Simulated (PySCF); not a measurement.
Species: 3-methylfuran, C₅H₆O.
SMILES with atom numbers: `[CH3:1][c:2]1[cH:3][cH:4][o:5][cH:6]1` (hydrogens: H7, H8, H9 on C1; H10 on C3; H11 on C4; H12 on C6)

The calculation used PySCF 2.14.0, PBE0-D3(BJ)/def2-TZVP geometry optimisation, gas phase.

(1) Give the optimised bond lengths and angles.

Answers

(1) 
```json
{"bond": "C1–C2", "length (Å)": "1.488"}
{"bond": "C2–C3", "length (Å)": "1.433"}
{"bond": "C3–C4", "length (Å)": "1.352"}
{"bond": "C4–O5", "length (Å)": "1.350"}
{"bond": "O5–C6", "length (Å)": "1.355"}
{"bond": "C2–C6", "length (Å)": "1.355"}
{"bond": "C1–H7, C1–H8, C1–H9", "length (Å)": "1.092"}
{"bond": "C3–H10", "length (Å)": "1.079"}
{"bond": "C4–H11", "length (Å)": "1.077"}
{"bond": "C6–H12", "length (Å)": "1.078"}
```

Bonds in one row agree within 0.01 Å and their mean is given. A selection of angles:
```json
{"angle": "C2–C1–H7", "degrees": "111.1"}
{"angle": "H7–C1–H8", "degrees": "107.9"}
{"angle": "C1–C2–C3", "degrees": "127.3"}
{"angle": "C1–C2–C6", "degrees": "127.5"}
{"angle": "C3–C2–C6", "degrees": "105.1"}
{"angle": "C2–C3–C4", "degrees": "106.5"}
{"angle": "C2–C3–H10", "degrees": "127.1"}
{"angle": "C4–C3–H10", "degrees": "126.4"}
{"angle": "C3–C4–O5", "degrees": "110.5"}
{"angle": "C3–C4–H11", "degrees": "133.3"}
{"angle": "O5–C4–H11", "degrees": "116.1"}
{"angle": "C4–O5–C6", "degrees": "106.7"}
{"angle": "O5–C6–H12", "degrees": "116.1"}
{"angle": "C2–C6–O5", "degrees": "111.1"}
{"angle": "C2–C6–H12", "degrees": "132.8"}
```

The 4 C–C bonds span 1.352 Å (C3–C4, aromatic) to 1.488 Å (C1–C2, drawn single), a spread of 0.136 Å. The 6 heavy atoms lie in one plane (0.000 Å rms). The 5-membered ring C2–C3–C4–O5–C6 has internal angles of 105.1° to 111.1° (sum 540°, against 540° for a flat polygon); it is planar, 0.00 Å rms from its mean plane, widest ring torsion 0°.

Point group: Cs (tolerance 0.08 Å). PBE0-D3(BJ)/def2-TZVP frequencies: not computed here.

The PBE0-D3(BJ)/def2-TZVP geometry optimisation behind this (12 atoms in its input) needed 2.5 min of wall time on one thread of Arm Neoverse V2, with a peak memory of 0.9 GiB. The host was shared with other jobs.
